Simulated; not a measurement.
Results of LDA (plane waves, PAW) for cubic ReO₃.

Excerpt of the program's output:

```
Crystal: 4 atoms, lattice volume = 52.654 Å³
Basis set: ecut = 520 eV, 1365 PW (Γ), exchange–correlation on 60×60×60 points (8 copies of the dense FFT grid, shifted against one another)
Bands: 21, of which v1, the nominal top of the filled ones, is band 17 counted from 1 (16 counted from 0)
Symmetry: 48 space group operations
Space group: Pm-3m (ITA 221), of the structure as read, at distance tolerance 3.7e-5 Å
k-points: 120 of 2744
Functional: x = slater, c = lda
SCF iter   1: F=—  HF=-12272.768496 eV  |F-HF|=—  |Δ(HF+E_count)|=         —  Δρ=2.15e-2  dr2=2.47e-1
SCF iter   2: F=—  HF=-12272.722927 eV  |F-HF|=—  |Δ(HF+E_count)|=   4.56e-2  Δρ=8.41e-3  dr2=1.59e-2
  ...
SCF iter   6: F=—  HF=-12272.716876 eV  |F-HF|=—  |Δ(HF+E_count)|=   1.39e-6  Δρ=4.23e-6  dr2=7.67e-9
SCF iter   7: F=-12272.716876 eV  HF=-12272.716876 eV  |F-HF|=1.27e-11  |Δ(HF+E_count)|=  7.64e-11  Δρ=3.60e-7  dr2=2.92e-11
SCF 1 converged in 7 iterations: F = -12272.716876 eV  dr2 = 2.92e-11
SCF converged after 7 iterations
Free energy (F): -12272.716876 eV
Internal energy: -12272.705193 eV  (E = F + TS)
E sigma→0 (E₀):  -12272.711035 eV
Fermi energy:    7.847882 eV
--- Forces (eV/Å), atoms counted from 1 ---
  atom   1  Re    -0.00000000     0.00000000    -0.00000000
  atom   2  O      0.00000000    -0.00000000    -0.00000000
  atom   3  O      0.00000000    -0.00000000    -0.00000000
  atom   4  O      0.00000000     0.00000000     0.00000000
--- Stress (GPa, compression-positive) ---
       -5.190229      -0.000000       0.000000
       -0.000000      -5.190229      -0.000000
        0.000000      -0.000000      -5.190229
  P = ⅓ Tr σ = -5.1902 GPa (-51.902 kbar)
```

Problem. Write an input file that could have produced this run (the log leaves some choices open).

Solution. Several could match; the one computed here: 
Input:
```yaml
crystal:
  lattice:
    - [3.748092325, 0.0, 0.0]
    - [0.0, 3.748092325, 0.0]
    - [0.0, 0.0, 3.748092325]
  atoms:
    - { symbol: Re, position: [0.0, 0.0, 0.0] }
    - { symbol: O, position: [0.5, 0.0, 0.0] }
    - { symbol: O, position: [0.0, 0.5, 0.0] }
    - { symbol: O, position: [0.0, 0.0, 0.5] }
basis:
  ecutwfc: 520
  ecutrho_ratio: 4
  xc_grid: 2
kpoints:
  mp_grid: { grid: [14, 14, 14] }
hamiltonian:
  xc: lda
  dispersion: none
  pseudopotentials: { kind: paw }
scf:
  occupations: { method: fermi_dirac, width: 0.05 }
  convergence: { dr2_threshold: 0.0000000004 }
output:
  forces: true
  stress: true
  eigenvalues: true
```

The cell is one volume of an energy–volume scan, off the minimum.

The PAW data were made under PBE.

Computing time: very roughly 9 core-seconds.

The program is a quantum-chemistry and plane-wave code.
